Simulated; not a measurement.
Spectroscopic constants of CH, multiplicity 4 (not the ground state: that is measured with 2S+1 = 2).

The constants come from a fifth-degree fit in 1/R (seven points, main isotopes). In def2 and cc sets the state is the lowest found near the PBE0 minimum, followed along R.

Correlated levels freeze the cores.

Run with an electronic-structure code.

Task: What bond length and harmonic frequency does PBE/def2-TZVPP give?

Result: r_e = 1.098 Å, ω_e = 3037 cm⁻¹.

Task: What bond length and harmonic frequency does PBE0/def2-TZVPP give?

Result: r_e = 1.089 Å, ω_e = 3136 cm⁻¹.

Task: What bond length and harmonic frequency does CCSD(T)/def2-TZVPP give?

Result: r_e = 1.090 Å, ω_e = 3114 cm⁻¹.
